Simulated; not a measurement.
# CH₃MgSi radical: geometry optimisation

The task: find the minimum of CH₃MgSi radical nearest to the start.

Computed with an electronic-structure code. Level: UKS wB97M-V/def2-SVP.

## 1. Where the work starts

SMILES `[CH2]1[Mg][SiH]1`, 6 atoms, charge 0, spin multiplicity 2.

Atoms are counted from 1 here; the program's logs count them from 0.

Bond lengths: C1–Mg2 2.486 Å, C1–Si3 1.809 Å, C1–H4 1.108 Å, C1–H5 1.115 Å, Mg2–Si3 2.670 Å, Si3–H6 1.537 Å. Angles: Mg2–C1–Si3 75.0°, Mg2–C1–H4 126.6°, Mg2–C1–H5 82.1°, Si3–C1–H4 126.9°, Si3–C1–H5 119.8°, H4–C1–H5 111.5°, C1–Mg2–Si3 40.9°, C1–Si3–Mg2 64.1°, C1–Si3–H6 101.1°, Mg2–Si3–H6 116.3°.

As a file:

```xyz
6
CH3MgSi
C    -0.3305    0.0958   -0.5477
Mg    1.1667   -1.8020    0.0313
Si   -0.2953    0.0635    1.2603
H    -0.0841    0.9544   -1.2029
H    -0.8717   -0.7034   -1.1065
H     0.4149    1.3918    1.5656
```

## 2. Relaxation

Contents of input.yaml:

```yaml
crystal:
  periodic: [false, false, false]
  atoms:
    - { symbol: C, position_ang: [-0.330467, 0.095751, -0.547743] }
    - { symbol: Mg, position_ang: [1.166659, -1.802007, 0.03132] }
    - { symbol: Si, position_ang: [-0.295295, 0.063496, 1.260306] }
    - { symbol: H, position_ang: [-0.084056, 0.954391, -1.202937] }
    - { symbol: H, position_ang: [-0.871731, -0.703432, -1.106541] }
    - { symbol: H, position_ang: [0.4149, 1.391789, 1.565594] }
magnetization:
  spin_polarized: true
  initial_magnetization: 1
basis:
  gaussian: { orbitals: def2-SVP }
hamiltonian:
  xc: { name: wB97M-V }
output:
  forces: true
relax:
  f_tol: 0.003
  max_steps: 120
```

On the command line:

```console
> dft run input.yaml --threads 1 --pin off --max-ram 2560MiB --backend cpu --events-out ev --progress --plain --runs-dir out
```

Output:

```text
Warning: RAYON_NUM_THREADS=1 ignored (pool sized by the plan → 1); use --threads N
The last accepted step is kept in <dir> (removed where the run ends without a failure and the disk answers)
Engine: dft, aarch64-unknown-linux-gnu
Functional definition: wB97M-V
  parameter omega = 0.3/bohr
  parameter cx = 0.15
  parameter cx01 = 1.007
  parameter cx10 = 0.259
  parameter css00 = 0.443
  parameter css04 = -1.437
  parameter css10 = -4.535
  parameter css20 = -3.390
  parameter css43 = 4.278
  parameter cos00 = 1.000
  parameter cos10 = 1.358
  parameter cos20 = 2.924
  parameter cos21 = -8.812
  parameter cos60 = -1.390
  parameter cos61 = 9.142
  parameter b = 6.0
  parameter c = 0.01
  gx(w, u) = 1 - cx + cx01*u + cx10*w
  gss(w, u) = css00 + css04*u^4 + css10*w + css20*w^2 + css43*w^4*u^3
  gos(w, u) = cos00 + cos10*w + (cos20 + cos21*u)*w^2 + (cos60 + cos61*u)*w^6
  exchange = spin_sum(e_x_unif_sr(omega)*gx(b97_w, b97_u_x)) + cx*exact_x_sr(omega) + exact_x_lr(omega)
  correlation = spin_sum(e_c_pw_mod_same_spin*gss(b97_w, b97_u_same))
      + integral(e_c_pw_mod_opposite_spin*gos(b97_w_opposite, b97_u_opposite)) + vv10(b, c)
656 factors; integrals over basis functions are off by at most 2.9e-4 eV
286 factors; integrals over basis functions are off by at most 1.4e-6 eV
mean field evaluation 1: about -14393.7389 eV, gradient 2.8e1 eV
mean field evaluation 2: about -14392.6538 eV, gradient 3.1e1 eV
mean field evaluation 4: about -14398.5626 eV, gradient 1.0e0 eV
mean field evaluation 8: about -14398.6445 eV, gradient 1.3e-1 eV
mean field evaluation 16: about -14398.6464 eV, gradient 1.7e-3 eV
mean field -14398.64636089 eV, -529.1404940097 hartree, gradient 5.5e-5 eV, S^2 0.758529; 0 other end points of the search recorded, 0 dependent functions left out
the calculation of the forces begins
reference -14398.64640916 eV, -529.1404957834 hartree; 18, 17 occupied and 47, 48 virtual orbitals, 656 factors
relax step   1: F+E_penalty+E_count = -14398.64636089 eV  Δ(F+E_penalty+E_count) = +0.000e0 eV  max|allowed force component| = 3.508e-1 eV/Å  Δτ_max = 0.0000 Å  (38 SCF iters, accepted)
these checks for a lower state are left out or cut short: starts, cluster_reference, orbital_swaps, neighbouring_geometries, increment
656 factors; integrals over basis functions are off by at most 2.8e-4 eV
286 factors; integrals over basis functions are off by at most 1.4e-6 eV
mean field evaluation 32: about -14398.6762 eV, gradient 2.2e-5 eV
mean field -14398.67623008 eV, -529.1415916823 hartree, gradient 2.2e-5 eV, S^2 0.756744; 0 other end points of the search recorded, 0 dependent functions left out
the calculation of the forces begins
reference -14398.67627856 eV, -529.1415934638 hartree; 18, 17 occupied and 47, 48 virtual orbitals, 656 factors
relax step   2: F+E_penalty+E_count = -14398.67623008 eV  Δ(F+E_penalty+E_count) = -2.987e-2 eV  max|allowed force component| = 1.654e-1 eV/Å  Δτ_max = 0.1001 Å  (41 SCF iters, accepted)
these checks for a lower state are left out or cut short: starts, cluster_reference, orbital_swaps, neighbouring_geometries, increment
656 factors; integrals over basis functions are off by at most 2.7e-4 eV
286 factors; integrals over basis functions are off by at most 1.4e-6 eV
mean field -14398.69983574 eV, -529.1424591740 hartree, gradient 2.3e-5 eV, S^2 0.754500; 0 other end points of the search recorded, 0 dependent functions left out
the calculation of the forces begins
reference -14398.69988480 eV, -529.1424609772 hartree; 18, 17 occupied and 47, 48 virtual orbitals, 656 factors
relax step   3: F+E_penalty+E_count = -14398.69983574 eV  Δ(F+E_penalty+E_count) = -2.361e-2 eV  max|allowed force component| = 3.148e-1 eV/Å  Δτ_max = 0.1501 Å  (40 SCF iters, accepted)
these checks for a lower state are left out or cut short: starts, cluster_reference, orbital_swaps, neighbouring_geometries, increment
656 factors; integrals over basis functions are off by at most 2.7e-4 eV
286 factors; integrals over basis functions are off by at most 1.4e-6 eV
mean field -14398.70759300 eV, -529.1427442483 hartree, gradient 1.8e-5 eV, S^2 0.754562; 0 other end points of the search recorded, 0 dependent functions left out
the calculation of the forces begins
reference -14398.70764223 eV, -529.1427460573 hartree; 18, 17 occupied and 47, 48 virtual orbitals, 656 factors
relax step   4: F+E_penalty+E_count = -14398.70759300 eV  Δ(F+E_penalty+E_count) = -7.757e-3 eV  max|allowed force component| = 2.582e-1 eV/Å  Δτ_max = 0.0703 Å  (40 SCF iters, accepted)
these checks for a lower state are left out or cut short: starts, cluster_reference, orbital_swaps, neighbouring_geometries, increment
656 factors; integrals over basis functions are off by at most 2.7e-4 eV
286 factors; integrals over basis functions are off by at most 1.4e-6 eV
mean field -14398.71807214 eV, -529.1431293495 hartree, gradient 2.1e-5 eV, S^2 0.754316; 0 other end points of the search recorded, 0 dependent functions left out
the calculation of the forces begins
reference -14398.71812152 eV, -529.1431311643 hartree; 18, 17 occupied and 47, 48 virtual orbitals, 656 factors
relax step   5: F+E_penalty+E_count = -14398.71807214 eV  Δ(F+E_penalty+E_count) = -1.048e-2 eV  max|allowed force component| = 1.922e-1 eV/Å  Δτ_max = 0.0632 Å  (43 SCF iters, accepted)
these checks for a lower state are left out or cut short: starts, cluster_reference, orbital_swaps, neighbouring_geometries, increment
656 factors; integrals over basis functions are off by at most 2.7e-4 eV
286 factors; integrals over basis functions are off by at most 1.5e-6 eV
mean field -14398.72283391 eV, -529.1433043414 hartree, gradient 1.8e-5 eV, S^2 0.754218; 0 other end points of the search recorded, 0 dependent functions left out
the calculation of the forces begins
reference -14398.72288348 eV, -529.1433061631 hartree; 18, 17 occupied and 47, 48 virtual orbitals, 656 factors
relax step   6: F+E_penalty+E_count = -14398.72283391 eV  Δ(F+E_penalty+E_count) = -4.762e-3 eV  max|allowed force component| = 2.780e-1 eV/Å  Δτ_max = 0.1047 Å  (41 SCF iters, accepted)
these checks for a lower state are left out or cut short: starts, cluster_reference, orbital_swaps, neighbouring_geometries, increment
656 factors; integrals over basis functions are off by at most 2.7e-4 eV
286 factors; integrals over basis functions are off by at most 1.5e-6 eV
mean field evaluation 64: about -14398.7287 eV, gradient 1.3e-4 eV
mean field -14398.72873939 eV, -529.1435213635 hartree, gradient 2.9e-5 eV, S^2 0.754116; 0 other end points of the search recorded, 0 dependent functions left out
the calculation of the forces begins
reference -14398.72878891 eV, -529.1435231836 hartree; 18, 17 occupied and 47, 48 virtual orbitals, 656 factors
relax step   7: F+E_penalty+E_count = -14398.72873939 eV  Δ(F+E_penalty+E_count) = -5.905e-3 eV  max|allowed force component| = 1.050e-1 eV/Å  Δτ_max = 0.0158 Å  (42 SCF iters, accepted)
these checks for a lower state are left out or cut short: starts, cluster_reference, orbital_swaps, neighbouring_geometries, increment
656 factors; integrals over basis functions are off by at most 2.6e-4 eV
286 factors; integrals over basis functions are off by at most 1.5e-6 eV
mean field -14398.73123137 eV, -529.1436129424 hartree, gradient 1.7e-5 eV, S^2 0.754007; 0 other end points of the search recorded, 0 dependent functions left out
the calculation of the forces begins
reference -14398.73128090 eV, -529.1436147624 hartree; 18, 17 occupied and 47, 48 virtual orbitals, 656 factors
relax step   8: F+E_penalty+E_count = -14398.73123137 eV  Δ(F+E_penalty+E_count) = -2.492e-3 eV  max|allowed force component| = 6.495e-2 eV/Å  Δτ_max = 0.0292 Å  (42 SCF iters, accepted)
these checks for a lower state are left out or cut short: starts, cluster_reference, orbital_swaps, neighbouring_geometries, increment
656 factors; integrals over basis functions are off by at most 2.6e-4 eV
286 factors; integrals over basis functions are off by at most 1.5e-6 eV
mean field -14398.73235367 eV, -529.1436541859 hartree, gradient 1.8e-5 eV, S^2 0.753926; 0 other end points of the search recorded, 0 dependent functions left out
the calculation of the forces begins
reference -14398.73240320 eV, -529.1436560061 hartree; 18, 17 occupied and 47, 48 virtual orbitals, 656 factors
relax step   9: F+E_penalty+E_count = -14398.73235367 eV  Δ(F+E_penalty+E_count) = -1.122e-3 eV  max|allowed force component| = 2.337e-2 eV/Å  Δτ_max = 0.0364 Å  (43 SCF iters, accepted)
these checks for a lower state are left out or cut short: starts, cluster_reference, orbital_swaps, neighbouring_geometries, increment
656 factors; integrals over basis functions are off by at most 2.6e-4 eV
286 factors; integrals over basis functions are off by at most 1.5e-6 eV
mean field -14398.73259054 eV, -529.1436628907 hartree, gradient 1.8e-5 eV, S^2 0.753887; 0 other end points of the search recorded, 0 dependent functions left out
the calculation of the forces begins
reference -14398.73264008 eV, -529.1436647114 hartree; 18, 17 occupied and 47, 48 virtual orbitals, 656 factors
relax step  10: F+E_penalty+E_count = -14398.73259054 eV  Δ(F+E_penalty+E_count) = -2.369e-4 eV  max|allowed force component| = 2.004e-2 eV/Å  Δτ_max = 0.0266 Å  (42 SCF iters, accepted)
these checks for a lower state are left out or cut short: starts, cluster_reference, orbital_swaps, neighbouring_geometries, increment
656 factors; integrals over basis functions are off by at most 2.6e-4 eV
286 factors; integrals over basis functions are off by at most 1.5e-6 eV
mean field -14398.73263013 eV, -529.1436643458 hartree, gradient 1.6e-5 eV, S^2 0.753887; 0 other end points of the search recorded, 0 dependent functions left out
the calculation of the forces begins
reference -14398.73267967 eV, -529.1436661662 hartree; 18, 17 occupied and 47, 48 virtual orbitals, 656 factors
relax step  11: F+E_penalty+E_count = -14398.73263013 eV  Δ(F+E_penalty+E_count) = -3.960e-5 eV  max|allowed force component| = 1.062e-2 eV/Å  Δτ_max = 0.0039 Å  (34 SCF iters, accepted)
these checks for a lower state are left out or cut short: starts, cluster_reference, orbital_swaps, neighbouring_geometries, increment
656 factors; integrals over basis functions are off by at most 2.6e-4 eV
286 factors; integrals over basis functions are off by at most 1.5e-6 eV
mean field evaluation 96: about -14398.7326 eV, gradient 6.8e-2 eV
mean field -14398.73263976 eV, -529.1436646997 hartree, gradient 6.9e-5 eV, S^2 0.753886; 0 other end points of the search recorded, 0 dependent functions left out
the calculation of the forces begins
reference -14398.73268930 eV, -529.1436665203 hartree; 18, 17 occupied and 47, 48 virtual orbitals, 656 factors
relax step  12: F+E_penalty+E_count = -14398.73263976 eV  Δ(F+E_penalty+E_count) = -9.630e-6 eV  max|allowed force component| = 4.881e-3 eV/Å  Δτ_max = 0.0034 Å  (30 SCF iters, accepted)
these checks for a lower state are left out or cut short: starts, cluster_reference, orbital_swaps, neighbouring_geometries, increment
656 factors; integrals over basis functions are off by at most 2.6e-4 eV
286 factors; integrals over basis functions are off by at most 1.5e-6 eV
mean field -14398.73264574 eV, -529.1436649196 hartree, gradient 3.1e-5 eV, S^2 0.753890; 0 other end points of the search recorded, 0 dependent functions left out
the calculation of the forces begins
reference -14398.73269528 eV, -529.1436667401 hartree; 18, 17 occupied and 47, 48 virtual orbitals, 656 factors
relax step  13: F+E_penalty+E_count = -14398.73264574 eV  Δ(F+E_penalty+E_count) = -5.983e-6 eV  max|allowed force component| = 9.376e-4 eV/Å  Δτ_max = 0.0013 Å  (29 SCF iters, accepted)
656 factors; integrals over basis functions are off by at most 2.6e-4 eV
286 factors; integrals over basis functions are off by at most 1.5e-6 eV
mean field evaluation 128: about -14398.7326 eV, gradient 4.6e-5 eV
mean field -14398.73264574 eV, -529.1436649196 hartree, gradient 3.1e-5 eV, S^2 0.753890; 1 other end points of the search recorded, 0 dependent functions left out
the calculation of the forces begins
reference -14398.73269528 eV, -529.1436667401 hartree; 18, 17 occupied and 47, 48 virtual orbitals, 656 factors
Total energy: -14398.73269528 eV, -529.1436667401 hartree
Atom 0 at    -0.321735    -0.037277    -0.449044 Å, force    -0.000888    -0.000163     0.000436 eV/Å
Atom 1 at     1.304104    -1.531543    -0.255666 Å, force     0.000757    -0.000759     0.000318 eV/Å
Atom 2 at    -0.618809     0.249757     1.326329 Å, force     0.000532     0.000552    -0.000938 eV/Å
Atom 3 at     0.187882     0.683039    -1.112525 Å, force    -0.000447     0.000562     0.000339 eV/Å
Atom 4 at    -1.040988    -0.666178    -1.002540 Å, force     0.000165     0.000199    -0.000150 eV/Å
Atom 5 at     0.489557     1.302190     1.493445 Å, force    -0.000119    -0.000390    -0.000006 eV/Å
Dipole moment:     0.383143    -0.323250    -0.429896 e Å
```

Wall time 2.9 min (1 thread of Arm Neoverse V2, shared host); peak memory 0.32 GiB.

Step by step:

| step | energy from step 1 (eV) | largest force component (eV/Å) |
| --- | --- | --- |
| 1 | 0.0000 | 0.3508 |
| 2 | -0.0299 | 0.1654 |
| 3 | -0.0535 | 0.3148 |
| 4 | -0.0612 | 0.2582 |
| 5 | -0.0717 | 0.1922 |
| 6 | -0.0765 | 0.2780 |
| 7 | -0.0824 | 0.1050 |
| 8 | -0.0849 | 0.0650 |
| 9 | -0.0860 | 0.0234 |
| 10 | -0.0862 | 0.0200 |
| 11 | -0.0863 | 0.0106 |
| 12 | -0.0863 | 0.0049 |
| 13 | -0.0863 | 0.0009 |

Distances of close pairs at the start and the end, largest changes first:

| bond | before (Å) | after (Å) | change (Å) |
| --- | --- | --- | --- |
| Mg2–Si3 | 2.670 | 3.062 | +0.392 |
| C1–Mg2 | 2.486 | 2.217 | -0.269 |
| C1–Si3 | 1.809 | 1.823 | +0.014 |
| C1–H5 | 1.115 | 1.104 | -0.011 |
| C1–H4 | 1.108 | 1.104 | -0.004 |
| Si3–H6 | 1.537 | 1.538 | +0.001 |

## 3. Results

```
             quantity      value
        energy gained  0.0863 eV
root mean square move    0.305 Å
        dipole moment     3.17 D
```

What this shows: Bond lengths: C1–Mg2 2.217 Å, C1–Si3 1.823 Å, C1–H4 1.104 Å, C1–H5 1.104 Å, Mg2–Si3 3.062 Å, Si3–H6 1.538 Å. Angles: Mg2–C1–Si3 98.1°, Mg2–C1–H4 98.8°, Mg2–C1–H5 97.9°, Si3–C1–H4 123.9°, Si3–C1–H5 118.1°, H4–C1–H5 111.8°, C1–Mg2–Si3 36.1°, C1–Si3–Mg2 45.8°, C1–Si3–H6 95.5°, Mg2–Si3–H6 90.1°. No frequencies were computed here.
